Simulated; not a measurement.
**Relative stability**

Two relaxed structures of C3H5N, singlet (PBE0-D4/def2-TZVP; forces vanish, vibrations not checked).

A:

C1  (-0.020, -0.269, 0.165)
C2  (-0.131, 0.810, -0.356)
N3  (-0.315, 2.032, -0.901)
C4  (0.115, -1.571, 0.792)
H5  (-0.505, 2.022, -1.893)
H6  (0.402, 2.704, -0.671)
H7  (1.060, -1.645, 1.337)
H8  (0.109, -2.368, 0.043)
H9  (-0.695, -1.771, 1.500)
(Å)

B:

C1  (-0.220, 1.784, -0.834)
C2  (0.224, 0.599, -0.500)
N3  (0.698, -0.485, -0.243)
C4  (0.123, -1.419, 0.701)
H5  (-0.909, 1.896, -1.661)
H6  (0.101, 2.661, -0.288)
H7  (0.864, -1.635, 1.474)
H8  (-0.089, -2.355, 0.182)
H9  (-0.793, -1.045, 1.169)
(Å)

Program: an electronic-structure code. Basis: def2-TZVPP. Cores are frozen in the correlated methods. B3LYP uses VWN-RPA correlation.

**Question.** Which structure is lower at CCSD(T), and by how much? (To be estimated.)

**Answer.** The calculation gives: B, by 26.4 kJ/mol (electronic energy, against the other). By their contacts, A is C₃H₅N (CC#CN) and B is C₃H₅N (C=C=NC).

All methods give the same order:

| method | E(B) − E(A) (kJ/mol) |
| --- | --- |
| PBE-D4 | -38.5 |
| r2SCAN-D4 | -39.0 |
| PBE0-D4 | -29.5 |
| B3LYP-D4 | -36.1 |
| wB97M-V | -26.8 |
| HF | -23.3 |
| MP2 | -17.0 |
| CCSD | -22.7 |
| CCSD(T) | -26.4 |

T1 diagnostic: at most 0.014.

For scale, one of the runs: CCSD(T)/def2-TZVPP, 194 basis functions, launched by `dft run in.yaml --threads 2 --pin off --events-out ev --progress --plain --max-ram 4352MiB`. The run took 58 s on 2 CPU threads of an Arm Neoverse V1 (shared host), with 2.3 GiB of host memory at its peak.
